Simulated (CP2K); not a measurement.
# C3O2 (SMILES O=C=C=C=O) at PBE/DZVP-MOLOPT-SR-GTH (core potential)

Aim: the vertical singlet–triplet gap of C3O2 at PBE/DZVP-MOLOPT-SR-GTH (core potential), from 2 runs. 

Program for the calculation: CP2K 2026.2.

## 1. The molecule

C3O2 has 5 atoms, charge 0, and is taken as a singlet. As SMILES, `O=C=C=C=O`. Geometry: relaxed at PBE0-D4/def2-TZVP.

Bond lengths: O1–C2 1.155 Å, C2–C3 1.272 Å, C3–C4 1.272 Å, C4–O5 1.155 Å. Angles: O1–C2–C3 180.0°, C2–C3–C4 179.9°, C3–C4–O5 180.0°.

## 2. A single-point energy at PBE/DZVP-MOLOPT-SR-GTH (core potential)

mol.inp reads:

```
&GLOBAL
   PROJECT mol
   RUN_TYPE ENERGY
   PRINT_LEVEL MEDIUM
&END GLOBAL

&FORCE_EVAL
   METHOD QUICKSTEP
   &DFT
      BASIS_SET_FILE_NAME BASIS_MOLOPT
      POTENTIAL_FILE_NAME GTH_POTENTIALS
      CHARGE 0
      MULTIPLICITY 1
      # Quickstep
      &QS
         METHOD GPW
         EPS_DEFAULT 1.0E-10
      &END QS
      &MGRID
         CUTOFF 400
         REL_CUTOFF 50
         NGRIDS 4
      &END MGRID
      &POISSON
         PERIODIC NONE
         POISSON_SOLVER MULTIPOLE
      &END POISSON
      &SCF
         SCF_GUESS ATOMIC
         EPS_SCF 1.0E-06
         MAX_SCF 40
         &OT ON
            MINIMIZER DIIS
            PRECONDITIONER FULL_ALL
         &END OT
         &OUTER_SCF
            EPS_SCF 1.0E-06
            MAX_SCF 10
         &END OUTER_SCF
      &END SCF
      &XC
         &XC_FUNCTIONAL PBE
         &END XC_FUNCTIONAL
      &END XC
      # extra output
      &PRINT
         &MOMENTS
            PERIODIC F
            REFERENCE COM
            MAX_MOMENT 1
         &END MOMENTS
         &MO_CUBES
            NLUMO 5
            NHOMO -1
            WRITE_CUBE F
         &END MO_CUBES
         &HIRSHFELD OFF
         &END HIRSHFELD
      &END PRINT
   &END DFT
   # atoms, cell and kinds
   &SUBSYS
      &CELL
         ABC [angstrom] 7.6 11.1 9.5
         PERIODIC NONE
      &END CELL
      &COORD
         O      0.309400    -2.066800     1.252900
         C      0.166300    -1.090000     0.652600
         C      0.008600    -0.014800    -0.008100
         C     -0.146600     1.060500    -0.669200
         O     -0.287900     2.037500    -1.269700
      &END COORD
      &TOPOLOGY
         &CENTER_COORDINATES
         &END CENTER_COORDINATES
      &END TOPOLOGY
      &KIND O
         BASIS_SET DZVP-MOLOPT-SR-GTH-q6
         POTENTIAL GTH-PBE-q6
      &END KIND
      &KIND C
         BASIS_SET DZVP-MOLOPT-SR-GTH-q4
         POTENTIAL GTH-PBE-q4
      &END KIND
   &END SUBSYS
&END FORCE_EVAL
```

Command:

```bash
$ OMP_NUM_THREADS=1 cp2k.psmp -i mol.inp > mol.out 2>&1
```

What it wrote:

```text
CP2K| version string:                                       CP2K version 2026.2
[...]
 GLOBAL| Method name                                                        CP2K
[...]
 GLOBAL| Run type                                                         ENERGY
[...]
 DFT| Spin restricted Kohn-Sham (RKS) calculation                            RKS
 DFT| Multiplicity                                                             1
[...]
 DFT| Charge                                                                   0
[...]
 FUNCTIONAL| PBE:
 QS| Method:                                                                 GPW
[...]
 QS| Density cutoff [a.u.]:                                                200.0
[...]
 QS| Relative density cutoff [a.u.]:                                        25.0
[...]
                             - Atoms:                                          5
[...]
                             - Spherical basis functions:                     65
[...]
 Number of electrons:                                                         24
[...]
     1 OT DIIS     0.15E+00    0.9     0.19606307       -46.9693115680 -4.70E+01
[...]
    36 OT DIIS     0.15E+00    0.9     0.00000098       -49.0549874172 -8.53E-12
  *** SCF run converged in    36 steps ***
[...]
  Overlap energy of the core charge distribution:               0.00001059940933
  Self energy of the core charge distribution:               -123.05743793829338
  Core Hamiltonian energy:                                     36.11684280576166
  Hartree energy:                                              49.97829697077965
  Exchange-correlation energy:                                -12.09269985482583
  Total energy:                                               -49.05498741716856
[...]
                     Mulliken Population Analysis
 #  Atom  Element  Kind  Atomic population                           Net charge
       1     O        1          6.187207                             -0.187207
       2     C        2          3.728287                              0.271713
       3     C        2          4.168978                             -0.168978
       4     C        2          3.728299                              0.271701
       5     O        1          6.187229                             -0.187229
 # Total charge                             24.000000                 -0.000000
[...]
  Dipole moment [Debye]
    X= -0.2840688E-03 Y= -0.5515598E-03 Z=  0.2017909E-03  Total=      0.0006524
[...]
 HOMO - LUMO gap [eV] :    4.567605
 ENERGY| Total FORCE_EVAL ( QS ) energy [hartree]            -49.054987417168562
[...]
```

It took 35 s on 1 thread of Intel Xeon Platinum 8488C (Sapphire Rapids), shared host; peak memory 0.71 GiB.

## 3. The triplet, same level

mol.inp reads:

```
&global
   project_name mol
   run_type ENERGY
   print_level MEDIUM
&end global
&force_eval
   method QS
   &dft
      basis_set_file_name BASIS_MOLOPT
      potential_file_name GTH_POTENTIALS
      charge 0
      multiplicity 3
      uks T
      ! Quickstep
      &qs
         method GPW
         eps_default 1.0E-10
      &end qs
      &mgrid
         cutoff 400
         rel_cutoff 50
         ngrids 4
      &end mgrid
      &poisson
         periodic NONE
         poisson_solver MULTIPOLE
      &end poisson
      ! self-consistent field
      &scf
         scf_guess ATOMIC
         eps_scf 1.0E-06
         max_scf 50
         &ot ON
            minimizer CG
            preconditioner FULL_SINGLE_INVERSE
         &end ot
         &outer_scf
            eps_scf 1.0E-06
            max_scf 5
         &end outer_scf
      &end scf
      ! functional
      &xc
         &xc_functional PBE
         &end xc_functional
      &end xc
      &print
         &moments
            periodic F
            reference COM
            max_moment 1
         &end moments
         &mo_cubes
            nlumo 5
            nhomo -1
            write_cube F
         &end mo_cubes
         &hirshfeld OFF
         &end hirshfeld
      &end print
   &end dft
   ! structure
   &subsys
      ! vacuum box
      &cell
         abc [angstrom] 7.6 11.1 9.5
         periodic NONE
      &end cell
      &coord
         O      4.098650     3.497850     6.011300
         C      3.955550     4.474650     5.411000
         C      3.797850     5.549850     4.750300
         C      3.642650     6.625150     4.089200
         O      3.501350     7.602150     3.488700
      &end coord
      &kind O
         basis_set DZVP-MOLOPT-SR-GTH-q6
         potential GTH-PBE-q6
      &end kind
      &kind C
         basis_set DZVP-MOLOPT-SR-GTH-q4
         potential GTH-PBE-q4
      &end kind
   &end subsys
&end force_eval
```

Command:

```bash
$ OMP_NUM_THREADS=1 cp2k.psmp -i mol.inp -o mol.out
```

What it wrote:

```text
CP2K| version string:                                       CP2K version 2026.2
[...]
 GLOBAL| Method name                                                        CP2K
[...]
 GLOBAL| Run type                                                         ENERGY
[...]
 DFT| Spin unrestricted (spin-polarized) Kohn-Sham calculation               UKS
 DFT| Multiplicity                                                             3
[...]
 DFT| Charge                                                                   0
[...]
 FUNCTIONAL| PBE:
 QS| Method:                                                                 GPW
[...]
 QS| Density cutoff [a.u.]:                                                200.0
[...]
 QS| Relative density cutoff [a.u.]:                                        25.0
[...]
                             - Atoms:                                          5
[...]
                             - Spherical basis functions:                     65
[...]
 Number of electrons:                                                         13
[...]
     1 OT CG       0.80E-01    1.5     0.08916114       -46.7288174986 -4.67E+01
[...]
    34 OT CG       0.17E+00    2.3     0.00000091       -48.9097206532 -1.32E-10
  *** SCF run converged in    34 steps ***
[...]
  Overlap energy of the core charge distribution:               0.00001059940933
  Self energy of the core charge distribution:               -123.05743793829338
  Core Hamiltonian energy:                                     36.40783978953365
  Hartree energy:                                              49.87765729944492
  Exchange-correlation energy:                                -12.13779040331670
  Total energy:                                               -48.90972065322217
[...]
                     Mulliken Population Analysis
 #  Atom  Element  Kind  Atomic population (alpha,beta) Net charge  Spin moment
       1     O        1         3.269040     2.913671    -0.182712     0.355369
       2     C        2         2.073668     1.694246     0.232087     0.379422
       3     C        2         2.314546     1.784180    -0.098726     0.530366
       4     C        2         2.073679     1.694255     0.232067     0.379424
       5     O        1         3.269068     2.913648    -0.182716     0.355420
 # Total charge and spin       13.000000    11.000000     0.000000     2.000000
[...]
  Dipole moment [Debye]
    X= -0.7690959E-03 Y= -0.1883594E-03 Z=  0.5528559E-03  Total=      0.0009657
[...]
 HOMO - LUMO gap [eV] :    0.826094
 ENERGY| Total FORCE_EVAL ( QS ) energy [hartree]            -48.909720653222166
[...]
```

It took 7.1 min on 1 thread of Intel Xeon Platinum 8488C (Sapphire Rapids), shared host; peak memory 0.89 GiB.

## 4. Outcome

At PBE/DZVP-MOLOPT-SR-GTH (core potential):

| quantity | value |
| --- | --- |
| singlet: total energy | -49.05499 Eh |
| singlet: dipole moment | 0.00 D |
| singlet: HOMO energy | -7.24 eV |
| singlet: LUMO energy | -2.68 eV |
| singlet: HOMO–LUMO gap | 4.57 eV |
| triplet: total energy | -48.90972 Eh |
| triplet: dipole moment | 0.00 D |
| triplet: HOMO energy (highest over α and β) | -3.21 eV |
| triplet: ⟨S²⟩ | 2.003 |
| vertical energy of the triplet above the singlet | 3.953 eV |

At this shape the triplet lies 3.95 eV (91 kcal/mol) above the singlet.
